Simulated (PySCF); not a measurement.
# doublet BH2F+: levels of theory compared

We compute a comparison of 6 runs (U-r2SCAN/STO-6G, U-wB97X-V/STO-6G, USVWN5/STO-6G, UCCSDT/STO-6G, UCISD/STO-6G, UCCSD(T)/STO-6G) of doublet BH2F+. The job is set up through a Python script.

The calculation is run with PySCF 2.14.0.

9 further runs of the same task are left out: 9 set aside as unsound or not needed.

### 1 The system as given

The species is BH2F+ (4 atoms), meant as a doublet with charge +1. SMILES of the parent species: `[H]B([H])F`. The coordinates come from a GFN2-xTB relaxation. That shape belongs to the parent species and isn't relaxed for this state.

Bond lengths: B1–F4 1.306 Å, B1–H2 1.171 Å, B1–H3 1.171 Å. Angles: H2–B1–F4 117.3°, H3–B1–F4 117.3°, H2–B1–H3 125.4°.

### 2 The energy at U-r2SCAN/STO-6G (run 1)

File mol.xyz:

```xyz
4
BFH2
B      0.029990     0.049200     0.000600
H      1.198420    -0.033970     0.015630
H     -0.578270     1.050180    -0.019450
F     -0.650140    -1.065400     0.003230
```

File input.py:

```python
from pyscf import gto, dft

system = gto.Mole()
system.atom = 'mol.xyz'
system.basis = 'sto-6g'
system.charge = 1
system.spin = 1
system.max_memory = 1860
system.verbose = 3
system.build()

mf = dft.UKS(system)
mf.xc = 'r2scan'
mf.conv_tol = 1e-10
mf.grids.level = 5
mf.kernel()
if not mf.converged:
    mf = mf.newton().run(mf.mo_coeff, mf.mo_occ)

etot = mf.e_tot
print('Final energy', etot)
```

On the command line:

```bash
OMP_NUM_THREADS=1 python input.py
```

Standard output:

```text
converged SCF energy = -124.922280900696  <S^2> = 0.75484003  2S+1 = 2.0048342
Final energy -124.92228090069607
```

Wall time 3.6 s (1 thread of Intel Xeon Platinum 8488C (Sapphire Rapids), shared host); peak memory 0.18 GiB.

### 3 A single-point energy at U-wB97X-V/STO-6G (run 2)

Changes to mol.xyz since step 2:

```diff
@@ -1,3 +1,3 @@
 4
-BFH2
+
 B      0.029990     0.049200     0.000600
```

File run.py:

```python
from pyscf import gto, dft

mol = gto.M(
    atom='mol.xyz',
    spin=1,
    charge=1,
    verbose=3,
    basis='sto-6g',
    max_memory=1860,
)

mf = dft.UKS(mol)
mf.xc = 'wb97x-v'
mf.nlcgrids.level = 1
mf.grids.level = 5
mf.conv_tol = 1e-10
mf.kernel()
if not mf.converged:
    mf = mf.newton().run(mf.mo_coeff, mf.mo_occ)

e_final = mf.e_tot
print(f'total energy: {e_final:.8f} hartree')
```

On the command line:

```bash
OMP_NUM_THREADS=1 python run.py
```

Standard output:

```text
converged SCF energy = -124.926191935725  <S^2> = 0.75451748  2S+1 = 2.0045124
total energy: -124.92619194 hartree
```

Run time: 14 s. Hardware: 1 thread of Intel Xeon Platinum 8488C (Sapphire Rapids), shared host; peak memory 0.18 GiB.

Runs 3 to 5 aren't shown in full; the table further down has their settings and results.

### 4 A single-point energy at UCCSD(T)/STO-6G (run 6)

File input.py:

```python
from pyscf import gto, scf, cc

mol = gto.M(
    atom='B 0.029990 0.049200 0.000600; H 1.198420 -0.033970 0.015630; H -0.578270 1.050180 -0.019450; F -0.650140 -1.065400 0.003230',
    spin=1,
    verbose=3,
    charge=1,
    max_memory=1860,
    basis='sto-6g',
)

calc0 = scf.UHF(mol)
calc0.conv_tol = 1e-10
calc0.kernel()
if not calc0.converged:
    calc0 = calc0.newton().run(calc0.mo_coeff, calc0.mo_occ)

mycc = cc.CCSD(calc0, frozen=2)
mycc.kernel()
e_t = mycc.ccsd_t()
e_final = mycc.e_tot + e_t
print(f'total energy: {e_final:.8f} hartree')
```

On the command line:

```bash
OMP_NUM_THREADS=1 python input.py
```

Standard output:

```text
converged SCF energy = -124.410415329149  <S^2> = 0.76023636  2S+1 = 2.0102103
E(UCCSD) = -124.4940180665779  E_corr = -0.08360273742926562
UCCSD(T) correction = -0.00246243066869583
total energy: -124.49648050 hartree
```

It took 0.66 s on 1 thread of Intel Xeon Platinum 8488C (Sapphire Rapids), shared host; peak memory 0.1 GiB.

### 5 The series

| run | level | nlc grid | integration grid | energy (Eh) | HOMO energy (eV) | LUMO energy (eV) | ⟨S²⟩ | wall time |
| --- | --- | --- | --- | --- | --- | --- | --- | --- |
| 1 | U-r2SCAN/STO-6G | – | 5 | -124.922281 | -17.94 | -15.77 | 0.755 | 3.6 s |
| 2 | U-wB97X-V/STO-6G | 1 | 5 | -124.926192 | -21.62 | -12.43 | 0.755 | 14 s |
| 3 | USVWN5/STO-6G | – | 5 | -124.001897 | -17.11 | -15.82 | 0.751 | 1.8 s |
| 4 | UCCSDT/STO-6G | – | – | -124.498556 | -22.72 | -8.46 | 0.760 | 1.1 s |
| 5 | UCISD/STO-6G | – | – | -124.490555 | -22.72 | -8.46 | 0.760 | 0.62 s |
| 6 | UCCSD(T)/STO-6G | – | – | -124.496480 | -22.72 | -8.46 | 0.760 | 0.66 s |

### 6 Outcome

| quantity | value |
| --- | --- |
| run 6: total energy | -124.49648 Eh |
| run 6: HOMO energy (Hartree–Fock orbitals) (highest over α and β) | -22.72 eV |
| run 6: LUMO energy (Hartree–Fock orbitals) (lowest over α and β) | -8.46 eV |
| run 6: correlation energy (2 core orbitals frozen) | -86.1 mEh |
| run 6: (T) correction | -2.46 mEh |
| run 6: ⟨S²⟩ of the reference determinant | 0.760 |
| run 6: T1 diagnostic | 0.053 |

**Reading.** Totals of different functionals can't be ranked against each other. In runs 1, 2, 3, 4, 5, 6 the basis is minimal, so the values are rough. All runs together took 21 s, the longest 14 s.
